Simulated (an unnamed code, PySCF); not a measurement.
Molecule: dihydroxysilane, sum formula H4SiO2 (charge 0, singlet). 
Coordinates optimised at B3LYP-D3(BJ)/def2-TZVP (unnamed code):
```
Si
O 1 1.6456
H 2 0.9596 1 119.42
O 1 1.6456 2 114.22 3 82.78
H 4 0.9596 1 119.42 2 -82.78
H 1 1.4685 2 105.68 3 -161.50
H 1 1.4846 6 113.37 4 119.29
```


Quantity: enthalpy of formation at 298 K (from the atomisation energy, B3LYP-D3(BJ)/def2-TZVP harmonic zero-point and thermal terms from PySCF, and the atoms' enthalpies of formation in the G2/97 table, which holds older values for B and Si; no spin-orbit terms, and no core term in the frozen-core levels), in kcal/mol. Cores are frozen in the correlated levels unless marked. Open shells are spin-unrestricted. Spin-orbit coupling is left out. Non-relativistic unless marked X2C. The coupled-cluster limit lacks core correlation, which all-electron functionals hold. CBS marks a two-point X^-3 extrapolation of the correlation energy; Hartree-Fock from the larger set (for Q and 5 zeta extrapolated as (X+1)exp(-9√X)).

```
level                                        program  enthalpy of formation at 298 K (kcal/mol)
------------------------------------  --------------  -----------------------------------------
revPBE-D4/def2-TZVPD                 unnamed + dftd4                                     -131.9
r2SCAN-D4/def2-TZVPD                 unnamed + dftd4                                     -145.4
PBE0/STO-3G                                  unnamed                                     -152.3
PBE0/def2-SVP                                unnamed                                     -122.4
PBE0-D3(BJ)/def2-TZVP                unnamed + dftd3                                     -134.5
PBE0/def2-TZVPD                              unnamed                                     -133.6
BHLYP-D4/def2-TZVPD                  unnamed + dftd4                                     -124.6
HSE06-D4/def2-TZVPD                  unnamed + dftd4                                     -135.8
CAM-B3LYP-D3(BJ)/def2-TZVPD          unnamed + dftd3                                     -149.0
B2GP-PLYP/def2-TZVPD                         unnamed                                     -137.8
B2PLYP/def2-TZVPD                            unnamed                                     -139.0
MP2/cc-pV(5+d)Z                              unnamed                                     -162.3
RI-MP2/aug-cc-pV(Q+d)Z                       unnamed                                     -160.2
SCS-MP2/cc-pV(T+d)Z                          unnamed                                     -143.4
SCS-MP2/cc-pV(Q+d)Z                          unnamed                                     -157.8
CCSD/STO-3G                                  unnamed                                      -48.3
CCSD/aug-cc-pV(Q+d)Z                         unnamed                                     -138.8
CCSD/CBS(cc-pV(Q+d)Z,cc-pV(5+d)Z)            unnamed                                     -143.5
CCSD(T)/6-31G                                unnamed                                        7.5
X2C-CCSD(T)/cc-pVTZ-DK                       unnamed                                     -127.6
CCSD(T)/CBS(cc-pV(Q+d)Z,cc-pV(5+d)Z)         unnamed                                     -152.7
```
